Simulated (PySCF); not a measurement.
**C₅H₆S: NMR shifts at several levels of theory**

Aim: compute the NMR shifts of C₅H₆S (`C#CC(=C)SC`) at several levels, and see how far they spread and what each costs.

Computed with PySCF 2.14.0, with density-fitted response routines of our own, on a single molecule in the gas phase. Atoms are numbered from 0 throughout.

## (1) The starting structure

12 atoms, charge 0, multiplicity 1; geometry from: GFN2-xTB.

Bonds of the start (Å): C0–C1 1.20, C1–C2 1.41, C2–C3 1.33, C2–S4 1.78, S4–C5 1.82, C0–H6 1.05, C3–H7 1.08, C3–H8 1.08, C5–H9 1.09, C5–H10 1.09, C5–H11 1.09.

## (2) Optimising the geometry at PBE0-D3(BJ)/def2-SVP

Job settings and geometry (Å):

```
{"job": {"xc": "PBE0", "basis": "def2-SVP", "d3": "d3bj", "grid": 1, "kind": "geom"}, "charge": 0, "multiplicity": 1}
C     -1.000397     1.386801     1.269244
C     -0.866342     0.494899     0.475587
C     -0.656202    -0.544045    -0.452514
C     -1.657346    -1.214928    -1.024429
S      1.032413    -0.948214    -0.851465
C      1.968040     0.248148     0.142754
H     -1.154678     2.157961     1.963530
H     -2.682821    -0.985035    -0.794612
H     -1.464846    -2.003164    -1.729851
H      3.015368     0.055148    -0.068582
H      1.762767     0.092533     1.197506
H      1.705242     1.259210    -0.153194
```

Log:

```text
step   0  E = -591.59643699  max force = 0.015719
step   1  E = -591.59865861  max force = 0.002925
step   2  E = -591.59867746  max force = 0.000352
step   3  E = -591.59867809  max force = 0.000597
step   4  E = -591.59868059  max force = 0.000164
optimisation converged
```

Run time: 24 s. Hardware: 1 thread, shared host.

Relaxation path:

| step | energy from step 0 (eV) | largest force component (eV/Å) |
| --- | --- | --- |
| 0 | 0.0000 | 0.8083 |
| 1 | -0.0605 | 0.1504 |
| 2 | -0.0610 | 0.0181 |
| 3 | -0.0610 | 0.0307 |
| 4 | -0.0611 | 0.0084 |

Close pairs (by a distance rule), those that changed most:

```csv
bond,before (Å),after (Å),change (Å)
C0–H6,1.049,1.074,+0.025
C3–H8,1.075,1.093,+0.017
C1–C2,1.409,1.425,+0.016
C3–H7,1.076,1.091,+0.015
S4–C5,1.815,1.802,-0.013
C5–H9,1.086,1.099,+0.013
C2–C3,1.334,1.347,+0.013
C0–C1,1.201,1.214,+0.013
```

The final coordinates are the input of the step that follows.

```csv
at the end point,value
"rotational constants (GHz, main isotopes)","3.750, 2.745, 1.602"
dipole moment (D),1.47
```

## (3) Nuclear shieldings: PBE0/STO-3G

Job settings and geometry (Å):

```
{"job": {"kind": "nmr", "xc": "PBE0", "basis": "STO-3G", "pop": true}, "charge": 0, "multiplicity": 1}
C     -0.913534     1.464726     1.174861
C     -0.750676     0.568228     0.372686
C     -0.527450    -0.479154    -0.567478
C     -1.545343    -1.144122    -1.147116
S      1.147669    -0.912800    -0.968879
C      2.125983     0.266157    -0.020406
H     -1.076065     2.255501     1.883479
H     -2.578426    -0.894241    -0.902493
H     -1.358505    -1.943503    -1.868083
H      3.171276     0.022363    -0.256130
H      1.964380     0.152860     1.059845
H      1.921013     1.301636    -0.323433
```

With the program's defaults for keys left out, this is: GIAO PBE0/STO-3G NMR shielding, non-relativistic, gas phase.

Log:

```text
coarse grid: 10776 points
cycle   1  E = -585.1149622059  dE =  5.541e-01  |g| = 2.183e-01  |ddm| = 4.804e+00
cycle   2  E = -585.1173489852  dE = -2.387e-03  |g| = 2.304e-01  |ddm| = 6.391e-01
cycle   3  E = -585.1321727113  dE = -1.482e-02  |g| = 7.097e-02  |ddm| = 3.690e-01
cycle   4  E = -585.1338347386  dE = -1.662e-03  |g| = 1.743e-02  |ddm| = 1.276e-01
cycle   5  E = -585.1339401201  dE = -1.054e-04  |g| = 7.390e-03  |ddm| = 3.521e-02
cycle   6  E = -585.1339506369  dE = -1.052e-05  |g| = 4.401e-03  |ddm| = 1.098e-02
cycle   7  E = -585.1339560842  dE = -5.447e-06  |g| = 1.201e-04  |ddm| = 4.760e-03
final grid: 100024 points
cycle   8  E = -585.1130825858  dE = -4.934e-06  |g| = 4.384e-03  |ddm| = 1.517e-02
cycle   9  E = -585.1130821138  dE =  4.721e-07  |g| = 4.564e-03  |ddm| = 1.419e-02
cycle  10  E = -585.1130892991  dE = -7.185e-06  |g| = 9.799e-04  |ddm| = 7.495e-03
cycle  11  E = -585.1130895719  dE = -2.729e-07  |g| = 1.232e-04  |ddm| = 1.109e-03
cycle  12  E = -585.1130895759  dE = -3.964e-09  |g| = 5.076e-05  |ddm| = 1.926e-04
cycle  13  E = -585.1130895767  dE = -8.363e-10  |g| = 6.032e-06  |ddm| = 6.923e-05
converged SCF energy = -585.1130895767

GIAO shielding tensors (ppm)
atom      isotropic    diamagn.    paramagn.     s11        s22        s33       span
  0 C      153.095     266.400    -113.304    122.161    130.268    206.858     84.696
  1 C      173.755     267.728     -93.973    111.426    111.984    297.856    186.430
  2 C      119.774     255.415    -135.640     43.850    121.737    193.736    149.886
  3 C      129.943     252.425    -122.482     37.432    142.610    209.786    172.354
  4 S      637.101    1042.729    -405.628    474.752    656.703    779.847    305.096
  5 C      212.161     247.161     -35.001    203.645    204.331    228.507     24.862
  6 H       28.950      31.361      -2.411     24.975     25.825     36.050     11.075
  7 H       27.339      30.064      -2.725     23.817     25.322     32.878      9.061
  8 H       27.517      30.206      -2.690     24.662     25.226     32.661      7.999
  9 H       31.477      29.105       2.372     25.765     28.184     40.483     14.717
 10 H       31.306      31.835      -0.529     26.464     29.415     38.040     11.576
 11 H       31.337      31.450      -0.113     26.537     29.334     38.138     11.601
```

Wall time 3 s (1 thread, shared host).

Shifts follow as δ = σ(reference) − σ, with reference shieldings (ppm) from runs at the same level and on the same kind of geometry: ¹H TMS 32.60, ¹³C TMS 234.7, ³³S CS2 625. The references are single molecules in the gas phase. Atoms listed in one row are averaged.

| atoms | environment | σ (ppm) | δ (ppm) |
| --- | --- | --- | --- |
| C2 | fully substituted alkene carbon | 119.8 | 114.9 |
| C3 | terminal =CH2 carbon | 129.9 | 104.7 |
| C0 | terminal alkyne carbon | 153.1 | 81.6 |
| C1 | alkyne carbon | 173.8 | 60.9 |
| C5 | methyl carbon bonded to S | 212.2 | 22.5 |
| H7 | hydrogen on a terminal =CH2 carbon | 27.34 | 5.27 |
| H8 | hydrogen on a terminal =CH2 carbon | 27.52 | 5.09 |
| H6 | hydrogen on a terminal alkyne carbon | 28.95 | 3.66 |
| H9, H10, H11 | hydrogen on a methyl carbon bonded to S | 31.37 | 1.23 |
| S4 | sulfide sulfur | 637 | -12 |

Charges from the same density, by scheme (e):

| atoms | Mulliken | IAO | Hirshfeld | ESP fit |
| --- | --- | --- | --- | --- |
| C0 | -0.13 | -0.15 | -0.09 | -0.33 |
| C1 | -0.05 | -0.05 | -0.06 | 0.04 |
| C2 | -0.11 | -0.16 | 0.01 | 0.20 |
| C3 | -0.17 | -0.27 | -0.08 | -0.45 |
| S4 | 0.20 | 0.27 | 0.06 | -0.05 |
| C5 | -0.32 | -0.49 | -0.04 | -0.30 |

Mayer bond orders: C0–C1 2.83, C1–C2 1.12, C2–C3 1.79, C2–S4 1.02, S4–C5 0.99.

## (4) NMR shieldings: PBE0/6-31G

Same as in step 3 but for these lines:

```diff
@@ -1,2 +1,2 @@
-{"job": {"kind": "nmr", "xc": "PBE0", "basis": "STO-3G", "pop": true}, "charge": 0, "multiplicity": 1}
+{"job": {"kind": "nmr", "xc": "PBE0", "basis": "6-31G", "pop": true}, "charge": 0, "multiplicity": 1}
 C     -0.913534     1.464726     1.174861
```

With the program's defaults for keys left out, this is: GIAO PBE0/6-31G NMR shielding, non-relativistic, gas phase.

Log:

```text
coarse grid: 10776 points
cycle   1  E = -591.7942575657  dE =  7.331e-01  |g| = 3.040e-01  |ddm| = 3.810e+00
cycle   2  E = -591.7899711728  dE =  4.286e-03  |g| = 3.444e-01  |ddm| = 9.763e-01
cycle   3  E = -591.8191154102  dE = -2.914e-02  |g| = 9.855e-02  |ddm| = 4.424e-01
cycle   4  E = -591.8218486575  dE = -2.733e-03  |g| = 2.306e-02  |ddm| = 1.444e-01
cycle   5  E = -591.8219204612  dE = -7.180e-05  |g| = 1.638e-02  |ddm| = 4.476e-02
cycle   6  E = -591.8219887474  dE = -6.829e-05  |g| = 3.116e-03  |ddm| = 1.820e-02
cycle   7  E = -591.8219915877  dE = -2.840e-06  |g| = 7.221e-04  |ddm| = 5.547e-03
final grid: 100024 points
cycle   8  E = -591.7599393379  dE = -9.760e-06  |g| = 7.967e-03  |ddm| = 2.294e-02
cycle   9  E = -591.7599318185  dE =  7.519e-06  |g| = 9.453e-03  |ddm| = 2.291e-02
cycle  10  E = -591.7599577584  dE = -2.594e-05  |g| = 7.458e-04  |ddm| = 1.422e-02
cycle  11  E = -591.7599578801  dE = -1.217e-07  |g| = 3.366e-04  |ddm| = 1.041e-03
cycle  12  E = -591.7599579101  dE = -3.000e-08  |g| = 5.068e-05  |ddm| = 3.822e-04
cycle  13  E = -591.7599579107  dE = -6.379e-10  |g| = 2.069e-05  |ddm| = 9.772e-05
converged SCF energy = -591.7599579107

GIAO shielding tensors (ppm)
atom      isotropic    diamagn.    paramagn.     s11        s22        s33       span
  0 C      115.913     288.192    -172.279     62.992     77.930    206.816    143.823
  1 C      124.053     255.245    -131.192     37.178     37.281    297.699    260.521
  2 C       71.102     270.523    -199.420    -23.332     86.739    149.900    173.231
  3 C       79.815     252.429    -172.615    -26.330     99.023    166.751    193.082
  4 S      561.113    1055.978    -494.865    401.083    497.309    784.946    383.863
  5 C      181.097     254.220     -73.123    166.914    179.280    197.097     30.183
  6 H       29.312      30.576      -1.264     25.600     26.342     35.995     10.395
  7 H       26.437      28.802      -2.365     22.648     25.018     31.645      8.996
  8 H       26.879      29.124      -2.246     23.641     25.237     31.758      8.117
  9 H       30.818      30.097       0.721     25.809     27.752     38.893     13.084
 10 H       30.204      31.191      -0.987     25.797     28.246     36.568     10.771
 11 H       30.240      30.964      -0.724     25.858     28.162     36.702     10.844
```

It took 5.5 s on 1 thread, shared host.

Key values: δ C2 128.4, C3 119.7, C0 83.6, C1 75.5, H7 6.18, H8 5.73 ppm.

## (5) NMR shieldings: PBE0/6-31G*

Same as in step 4 but for these lines:

```diff
@@ -1,2 +1,2 @@
-{"job": {"kind": "nmr", "xc": "PBE0", "basis": "6-31G", "pop": true}, "charge": 0, "multiplicity": 1}
+{"job": {"kind": "nmr", "xc": "PBE0", "basis": "6-31G*", "pop": true}, "charge": 0, "multiplicity": 1}
 C     -0.913534     1.464726     1.174861
```

Method: GIAO PBE0/6-31G* NMR shielding, non-relativistic, gas phase.

Log:

```text
coarse grid: 10776 points
cycle   1  E = -591.8565235119  dE =  6.698e-01  |g| = 3.565e-01  |ddm| = 3.743e+00
cycle   2  E = -591.8614139943  dE = -4.890e-03  |g| = 3.383e-01  |ddm| = 7.484e-01
cycle   3  E = -591.8883962180  dE = -2.698e-02  |g| = 1.019e-01  |ddm| = 3.648e-01
cycle   4  E = -591.8912197777  dE = -2.824e-03  |g| = 2.293e-02  |ddm| = 1.260e-01
cycle   5  E = -591.8913448436  dE = -1.251e-04  |g| = 9.820e-03  |ddm| = 3.322e-02
cycle   6  E = -591.8913664858  dE = -2.164e-05  |g| = 3.660e-03  |ddm| = 1.515e-02
cycle   7  E = -591.8913696344  dE = -3.149e-06  |g| = 1.257e-03  |ddm| = 4.092e-03
final grid: 100024 points
cycle   8  E = -591.8290523367  dE = -1.371e-05  |g| = 8.607e-03  |ddm| = 2.364e-02
cycle   9  E = -591.8290422397  dE =  1.010e-05  |g| = 1.052e-02  |ddm| = 2.060e-02
cycle  10  E = -591.8290727000  dE = -3.046e-05  |g| = 1.484e-03  |ddm| = 1.224e-02
cycle  11  E = -591.8290732559  dE = -5.558e-07  |g| = 3.850e-04  |ddm| = 1.558e-03
cycle  12  E = -591.8290732944  dE = -3.854e-08  |g| = 5.092e-05  |ddm| = 5.122e-04
cycle  13  E = -591.8290732950  dE = -6.160e-10  |g| = 2.011e-05  |ddm| = 8.176e-05
converged SCF energy = -591.8290732950

GIAO shielding tensors (ppm)
atom      isotropic    diamagn.    paramagn.     s11        s22        s33       span
  0 C      113.208     283.666    -170.459     60.387     73.660    205.576    145.189
  1 C      122.560     244.415    -121.854     35.871     36.104    295.706    259.834
  2 C       68.950     266.979    -198.030    -22.663     83.404    146.109    168.771
  3 C       76.933     255.216    -178.284    -29.978     96.767    164.010    193.988
  4 S      525.112    1057.032    -531.920    357.861    450.763    766.711    408.851
  5 C      176.583     251.983     -75.400    163.674    175.910    190.165     26.491
  6 H       28.988      31.220      -2.232     25.232     25.993     35.740     10.508
  7 H       26.301      29.010      -2.709     22.356     24.975     31.572      9.217
  8 H       26.609      29.370      -2.761     23.302     24.957     31.568      8.266
  9 H       30.420      28.985       1.435     25.757     27.554     37.948     12.191
 10 H       29.618      30.583      -0.966     25.399     27.750     35.704     10.305
 11 H       29.653      30.301      -0.647     25.459     27.665     35.835     10.376
```

Run time: 7.4 s. Hardware: 1 thread, shared host.

Key values: δ C2 125.2, C3 117.2, C0 80.9, C1 71.6, H7 5.66, H8 5.35 ppm.

(Continued in part 2 of 2.)
